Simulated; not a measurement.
in.yaml

```yaml
crystal:
  periodic: [false, false, false]
  atoms:
    - {symbol: Ga, position_ang: [0.015433, -0.015396, 0.032060]}
    - {symbol: H, position_ang: [0.667938, 0.648709, 1.385929]}
    - {symbol: H, position_ang: [-0.647081, -0.669490, 1.385941]}
    - {symbol: H, position_ang: [-1.767971, 1.763672, -3.672638]}
    - {symbol: H, position_ang: [0.679529, -0.677902, -1.316947]}
basis:
  gaussian: {orbitals: "6-31G*"}
total_charge: 1
magnetization: {spin_polarized: true, initial_magnetization: 2}
hamiltonian: {xc: {name: B3LYP}}
correlation: {method: ccsd_t, electrons: valence}
scf: {lower_state_search: off}
```

```sh
$ dft run in.yaml --threads 1 --pin off --events-out ev --progress --plain --max-ram 2393MiB
```

Q: Roughly how long does this take on 1 thread of INTEL XEON PLATINUM 8581C, shared host, and how much host memory?

A: 1.3 s wall and 0.13 GiB.

```
these checks for a lower state are left out or cut short: stability, starts, cluster_reference, orbital_swaps, neighbouring_geometries, increment
440 factors; integrals over basis functions are off by at most 2.9e-4 eV
mean field evaluation 1: about -52421.8155 eV, gradient 1.0e1 eV
mean field evaluation 2: about -52421.8169 eV, gradient 1.0e1 eV
mean field evaluation 4: about -52422.7582 eV, gradient 2.3e0 eV
mean field evaluation 8: about -52422.7788 eV, gradient 2.0e-1 eV
mean field evaluation 16: about -52422.7795 eV, gradient 3.6e-5 eV
mean field -52422.77951769 eV, -1926.5016138390 hartree, gradient 6.1e-6 eV, S^2 2.014843; 0 other end points of the search recorded, 0 dependent functions left out
9 core orbitals not correlated: weight in the atoms' cores, before any rotation towards them, 1.000 or more for the frozen orbitals, at most 0.000 for the correlated occupied ones
reference -52375.94915464 eV, -1924.7806297396 hartree; 9, 7 occupied and 25, 27 virtual orbitals, 440 factors
second order -6.81199140 eV of doubles, -0.42298749 eV of singles
cycle   1  -6.37169084 eV  change    8.5e-1 eV  update   8.7e-2
cycle   2  -6.74887605 eV  change   -3.8e-1 eV  update   3.5e-2
cycle   3  -6.81806520 eV  change   -6.9e-2 eV  update   1.5e-2
cycle   4  -6.81302145 eV  change    5.0e-3 eV  update   5.9e-3
cycle   5  -6.81925959 eV  change   -6.2e-3 eV  update   3.1e-3
cycle   6  -6.82088583 eV  change   -1.6e-3 eV  update   1.5e-3
cycle   7  -6.82020187 eV  change    6.8e-4 eV  update   6.6e-4
cycle   8  -6.82062608 eV  change   -4.2e-4 eV  update   2.7e-4
cycle   9  -6.82062086 eV  change    5.2e-6 eV  update   7.7e-5
cycle  10  -6.82057060 eV  change    5.0e-5 eV  update   2.8e-5
cycle  11  -6.82060003 eV  change   -2.9e-5 eV  update   1.1e-5
cycle  12  -6.82058845 eV  change    1.2e-5 eV  update   4.0e-6
perturbative correction -0.17701689 eV, -0.0065052509 hartree
Total energy: -52382.94675999 eV, -1925.0377869931 hartree
Checks for a lower state left out: stability, starts, cluster_reference, orbital_swaps, neighbouring_geometries, increment
```

Hardware used: one thread of Intel Xeon Platinum 8581C. The machine was shared with other jobs. The program was a development build.
